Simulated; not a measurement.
**H5OPSi: rigid torsion scan**

Wanted for H5OPSi: a rigid torsion scan. SMILES: O[SiH2]P.

Computed with an electronic-structure code through its Python package. The levels of theory stand in the script.

## 1. The structure

Bond lengths: O1–Si2 1.655 Å, Si2–P3 2.207 Å, O1–H4 0.970 Å, Si2–H5 1.479 Å, Si2–H6 1.479 Å, P3–H7 1.414 Å, P3–H8 1.414 Å. Angles: O1–Si2–P3 106.2°, O1–Si2–H5 109.3°, O1–Si2–H6 110.2°, P3–Si2–H5 109.6°, P3–Si2–H6 109.8°, H5–Si2–H6 111.5°, Si2–O1–H4 115.4°, Si2–P3–H7 97.1°, Si2–P3–H8 97.3°, H7–P3–H8 95.0°.

The script holds or builds the structure itself.

## 2. The code

Input file run_torsion.py:

```python
"""Rigid torsion scan of H5OPSi."""

import dft as az
from ase import Atoms


def main() -> None:
    atoms = Atoms(["O", "Si", "P", "H", "H", "H", "H", "H"], positions=[
        [-1.4368, 1.0951, -0.2604],
        [-0.6238, -0.2408, 0.2817],
        [1.5205, 0.1692, -0.0413],
        [-1.0608, 1.9476, 0.0084],
        [-0.8824, -0.4162, 1.7273],
        [-1.0288, -1.4351, -0.4913],
        [1.5185, 0.017, -1.447],
        [1.9936, -1.1368, 0.2225],
    ])

    # start the scan from a relaxed geometry
    first = (
        az.Crystal.molecule_from_ase(atoms).calculation()
        .basis(gaussian="6-31G*")
        .functional("pbe0")
        .relax(force_tolerance=0.02, max_steps=80)
    )
    atoms.positions = first.run(threads=1, pin="off").report["positions_ang"]

    start = atoms.get_dihedral(2, 1, 0, 3)
    energies = {}
    for turn in range(0, 360, 30):
        turned = atoms.copy()
        turned.set_dihedral(2, 1, 0, 3, start + turn, indices=[0, 3])
        job = (
            az.Crystal.molecule_from_ase(turned).calculation()
            .basis(gaussian="6-31G*")
            .correlation("mp2")
        )
        energies[round((start + turn) % 360)] = job.run(threads=1, pin="off").report["free_energy_ev"]
    floor = min(energies.values())
    print("dihedral P2-Si1-O0-H3 (deg)   E - E(min) (eV)")
    for angle, e in sorted(energies.items()):
        print(f"{angle:8d} {(e - floor):14.3f}  " + "#" * int(30 * (e - floor) / max(max(energies.values()) - floor, 1e-9)))


if __name__ == "__main__":
    main()
```

## 3. What the engine is handed

The engine receives this input (first run):

```yaml
crystal:
  periodic: [false, false, false]
  atoms:
    - { symbol: O, position_ang: [-1.4368, 1.0951, -0.2604] }
    - { symbol: Si, position_ang: [-0.6238, -0.2408, 0.2817] }
    - { symbol: P, position_ang: [1.5205, 0.1692, -0.0413] }
    - { symbol: H, position_ang: [-1.0608, 1.9476, 0.0084] }
    - { symbol: H, position_ang: [-0.8824, -0.4162, 1.7273] }
    - { symbol: H, position_ang: [-1.0288, -1.4351, -0.4913] }
    - { symbol: H, position_ang: [1.5185, 0.017, -1.447] }
    - { symbol: H, position_ang: [1.9936, -1.1368, 0.2225] }
basis:
  gaussian:
    orbitals: "6-31G*"
hamiltonian:
  xc: pbe0
relax:
  f_tol: 0.02
  max_steps: 80
```

## 4. Running it

The run is started by

```bash
python run_torsion.py
```

The log of the run:

```text
dihedral P2-Si1-O0-H3 (deg)   E - E(min) (eV)
       2          0.078  #####################
      32          0.108  ##############################
      62          0.101  ############################
      92          0.083  #######################
     122          0.071  ###################
     152          0.072  ###################
     182          0.082  ######################
     212          0.087  ########################
     242          0.065  ##################
     272          0.022  ######
     302          0.000
     332          0.025  ######
```

It took 34 s on 1 thread of Arm Neoverse V1, shared host; peak memory 0.21 GiB.

## 5. Path of the relaxation of run 0

The steps of the relaxation:

| step | energy from step 1 (eV) | largest force component (eV/Å) |
| --- | --- | --- |
| 1 | 0.0000 | 0.8552 |
| 2 | -0.0505 | 0.4723 |
| 3 | -0.0779 | 0.0853 |
| 4 | -0.0808 | 0.0593 |
| 5 | -0.0845 | 0.1224 |
| 6 | -0.0856 | 0.1304 |
| 7 | -0.0882 | 0.0457 |
| 8 | -0.0889 | 0.0312 |
| 9 | -0.0890 | 0.0227 |
| 10 | -0.0891 | 0.0086 |

Step 1 is the start.

Before: Bond lengths: O1–Si2 1.655 Å, Si2–P3 2.207 Å, O1–H4 0.970 Å, Si2–H5 1.479 Å, Si2–H6 1.479 Å, P3–H7 1.414 Å, P3–H8 1.414 Å. Angles: O1–Si2–P3 106.2°, O1–Si2–H5 109.3°, O1–Si2–H6 110.2°, P3–Si2–H5 109.6°, P3–Si2–H6 109.8°, H5–Si2–H6 111.5°, Si2–O1–H4 115.4°, Si2–P3–H7 97.1°, Si2–P3–H8 97.3°, H7–P3–H8 95.0°.

After: Bond lengths: O1–Si2 1.663 Å, Si2–P3 2.262 Å, O1–H4 0.964 Å, Si2–H5 1.494 Å, Si2–H6 1.484 Å, P3–H7 1.422 Å, P3–H8 1.423 Å. Angles: O1–Si2–P3 111.1°, O1–Si2–H5 112.5°, O1–Si2–H6 104.7°, P3–Si2–H5 105.2°, P3–Si2–H6 113.9°, H5–Si2–H6 109.6°, Si2–O1–H4 115.9°, Si2–P3–H7 96.4°, Si2–P3–H8 94.5°, H7–P3–H8 94.4°.

Run 0 is this relaxation; the runs after it count from 1.

## 6. Run by run

The 12 runs, in the order started:

```csv
run,turn (°),energy from run 1 (eV),iterations in all,CPU time (s)
1,0,0.0000,12,0.52
2,30,0.0251,12,0.52
3,60,0.0775,12,0.51
4,90,0.1076,12,0.51
5,120,0.1011,12,0.51
6,150,0.0827,12,0.51
7,180,0.0715,12,0.5
8,210,0.0716,12,0.51
9,240,0.0817,12,0.51
10,270,0.0868,12,0.5
11,300,0.0647,12,0.51
12,330,0.0223,12,0.67
```

## 7. Summary of results

| quantity | value |
| --- | --- |
| runs compared | 12 |
| range of energy | 0.108 eV |
| lowest point, turn (°) | 0 |

What this shows: The lowest point is at 302° and the highest at 32°, 0.108 eV (10.4 kJ/mol) above it, with the rest of the molecule held. Run 0: After 9 moves the largest shift is 0.273 Å, of atom 4 (H). The scan is rigid and the energies are electronic, in a modest basis. With rigid groups the curve can differ much from the relaxed path, the start wasn't checked as a minimum of this torsion, and equivalent turns needn't return to the same energy. The start is relaxed with a density functional and scanned with the wavefunction method, so it isn't exactly that method's minimum.
